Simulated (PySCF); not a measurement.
Gas-phase reaction: 4 C3H7 (n-propyl) ⇌ C4H8 (1-butene) + 2 C4H10 (isobutane)

Energies from PySCF, thermal terms from the rigid-rotor harmonic-oscillator model, ideal gas at 1 bar. The comparison is the NASA 1993 polynomial table, which mixes measured and estimated data. S°(298 K) at PBE0/def2-TZVP differs from the NASA 1993 table for C4H8 (1-butene) (-15 J/mol/K); whether the harmonic model or the table's entry is off was not settled. † marks an energy on the PBE0/def2-TZVP geometry and frequencies; other levels use their own. CCSD(T) freezes the core. Open shells (unrestricted): C3H7 (n-propyl) (multiplicity 2); the rest are closed-shell singlets. No R ln 2 is added for the mirror-image form of C3H7 (n-propyl). CCSD(T) isn't extrapolated to the basis-set limit. The harmonic model lacks anharmonicity and excited electronic states, which grow with temperature; levels with a mode under 35 cm⁻¹ are left out. Internal rotation in C3H7 (n-propyl), C4H8 (1-butene), C4H10 (isobutane) is treated as a harmonic vibration of one conformer, which makes the entropy rough. The table's entry may be an old estimate for C3H7 (n-propyl) (not checked at source).

log10 K (1 bar standard state):

```
T (K)  table  CCSD(T)/def2-SVP†  HF/def2-TZVP†  PBE/def2-SVP
-----  -----  -----------------  -------------  ------------
1000    21.6               19.8            6.9          19.1
1600     8.6                6.7           -1.4           6.3
1800     6.2                4.3           -2.9           4.0
2000     4.3                2.4           -4.1           2.1
2500     0.9               -1.1           -6.2          -1.2
```
Ten kJ in ΔG° is worth 0.52 decades in K at 1000 K and 0.21 at 2500 K.
